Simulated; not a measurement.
We consider hcp Lu, described by HSE06 (PAW).

An unreconstructed slab of the (0001) face, in its r²SCAN geometry and not relaxed again under HSE06 (forces of up to 0.16 eV/Å remain), has 4 atoms, two equal faces of 10.637 Å² each and an energy of -58926.9327 eV. A bulk cell of 2 atoms with the same orientation and in-plane k mesh has -29464.2584 eV. Energies are extrapolated to zero smearing.

Numerical settings: plane-wave cutoff 500 eV, 12×12×1 k mesh (along the axes of the cell as run), Fermi–Dirac smearing 0.1 eV, scalar-relativistic PAW data made under PBE.

Worked out: γ = (E_slab − N E_bulk per atom)/2A = [-58926.9327 − 4 × (-29464.2584/2)]/(2 × 10.637) = 0.0745 eV/Å². With 16.022 J/m² per eV/Å² this is 1.19 J/m², or 0.79 eV per surface cell and face.

Note: exact exchange on metals is sensitive to the k mesh and can open a false gap; the run warned that the count of filled bands differs between k points; the run warned that its SCF threshold was loose for the stress; the run warned of electron density left in the vacuum; the run warned that its exchange threshold was loose for the stress.
